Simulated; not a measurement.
The gradient vanishes at this geometry of O2S (point group C2v).

```xyz
3

O     -1.2374     0.2712    -0.0254
S     -0.0112    -0.4863     0.0187
O      1.2486     0.2151     0.0068
```
Charge 0, spin multiplicity 1.

Question: A frequency calculation with frozen-core CCSD(T)/def2-TZVP, restricted follows. What does it show?

Answer: Minimum. Harmonic wavenumbers (cm⁻¹): 518, 1161, 1373. The log notes that the restricted HF determinant, a minimum among restricted ones, is lowered by spin polarisation, as is common in HF with low-lying triplets, stretched bonds or diradicals.
